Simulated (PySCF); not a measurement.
# Basis-set dependence of population analyses: `C#CCNCC`

Compound: C5H9N.
Structure used (PBE0-D3(BJ)/def2-SVP), in Å, numbered top down from 1:
```xyz
15
C5H9N angstrom
C      3.4169    0.6398   -0.7961
C      2.3982    0.0674   -0.4800
C      1.1708   -0.6062   -0.0672
N      0.0079    0.2412   -0.2007
C     -1.2098   -0.3703    0.2779
C     -2.3878    0.5729    0.1395
H      4.3202    1.1432   -1.0864
H      1.3201   -0.9964    0.9669
H      1.0291   -1.5021   -0.6993
H      0.1722    1.1264    0.2745
H     -1.3924   -1.2803   -0.3214
H     -1.1307   -0.7196    1.3339
H     -2.2464    1.4770    0.7543
H     -2.5045    0.8929   -0.9064
H     -3.3214    0.0930    0.4678
```

PBE0 throughout (PySCF), one geometry, spherical d and f functions. Geometry: PBE0-D3(BJ)/def2-SVP, one conformer, isolated molecule. The first 7 of 11 kinds of atom are listed.

Mulliken charges (e):

```json
{"basis": "STO-3G", "functions": "39", "C1": "-0.142", "C2": "-0.038", "C3": "-0.078", "N4": "-0.323", "C5": "-0.061", "C6": "-0.232", "H7": "+0.118"}
{"basis": "6-31G", "functions": "72", "C1": "-0.493", "C2": "+0.152", "C3": "-0.203", "N4": "-0.584", "C5": "-0.157", "C6": "-0.498", "H7": "+0.278"}
{"basis": "6-31G*", "functions": "102", "C1": "-0.527", "C2": "+0.297", "C3": "-0.282", "N4": "-0.573", "C5": "-0.165", "C6": "-0.537", "H7": "+0.235"}
{"basis": "def2-SVP", "functions": "129", "C1": "-0.450", "C2": "+0.226", "C3": "+0.179", "N4": "-0.349", "C5": "+0.037", "C6": "-0.084", "H7": "+0.044"}
{"basis": "6-311+G(2d,p)", "functions": "216", "C1": "-0.777", "C2": "+1.610", "C3": "-1.287", "N4": "-0.203", "C5": "+0.038", "C6": "-0.716", "H7": "+0.158"}
{"basis": "def2-TZVP", "functions": "240", "C1": "-0.109", "C2": "-0.038", "C3": "-0.249", "N4": "-0.286", "C5": "-0.116", "C6": "-0.362", "H7": "+0.176"}
```

IAO charges (e):

| basis | functions | C1 | C2 | C3 | N4 | C5 | C6 | H7 |
| --- | --- | --- | --- | --- | --- | --- | --- | --- |
| STO-3G | 39 | -0.169 | -0.037 | -0.201 | -0.299 | -0.182 | -0.395 | +0.160 |
| 6-31G | 72 | -0.238 | -0.024 | -0.183 | -0.389 | -0.160 | -0.431 | +0.200 |
| 6-31G* | 102 | -0.233 | -0.027 | -0.158 | -0.397 | -0.136 | -0.413 | +0.195 |
| def2-SVP | 129 | -0.236 | -0.022 | -0.155 | -0.392 | -0.129 | -0.401 | +0.192 |
| 6-311+G(2d,p) | 216 | -0.253 | -0.022 | -0.162 | -0.417 | -0.140 | -0.425 | +0.204 |
| def2-TZVP | 240 | -0.253 | -0.023 | -0.160 | -0.414 | -0.139 | -0.425 | +0.203 |

**Question.** Which scheme is steadiest as the basis changes?

**Answer.** Largest range over the bases for any column: IAO 0.12 e, Mulliken 1.65 e. IAO charges move least and Mulliken charges most, counted in e. Without the minimal STO-3G basis the ranges are IAO 0.03, Mulliken 1.65 e.

**Question.** How much do the charges still move between the two largest bases, 6-311+G(2d,p) and def2-TZVP?

**Answer.** At most, over all atoms: Mulliken 1.648 e, IAO 0.003 e.

**Question.** What do the same runs give for the total energy, the frontier levels and the dipole moment?

**Answer.** 
| basis | energy (Eh) | HOMO (eV) | LUMO (eV) | μ (D) |
| --- | --- | --- | --- | --- |
| STO-3G | -247.2408 | -3.83 | 4.93 | 1.28 |
| 6-31G | -250.2365 | -6.14 | 1.46 | 1.34 |
| 6-31G* | -250.2998 | -6.35 | 1.44 | 1.14 |
| def2-SVP | -250.1286 | -6.46 | 1.09 | 1.13 |
| 6-311+G(2d,p) | -250.3817 | -6.69 | 0.25 | 1.25 |
| def2-TZVP | -250.4006 | -6.66 | 0.74 | 1.19 |

The dipole is fixed by the density alone, so its range of 0.21 D shows that the density itself changes with the basis, not only its division among atoms.

Wall times with 15 atoms in the input: PBE0/STO-3G NMR shielding, 3.2 s; PBE0/6-31G NMR shielding, 6.2 s; PBE0/6-31G* NMR shielding, 8.7 s; PBE0/def2-SVP NMR shielding, 11 s; PBE0/6-311+G(2d,p) NMR shielding, 24 s; PBE0/def2-TZVP NMR shielding, 29 s. They ran on one thread (processor not recorded). This isn't a like-for-like benchmark.
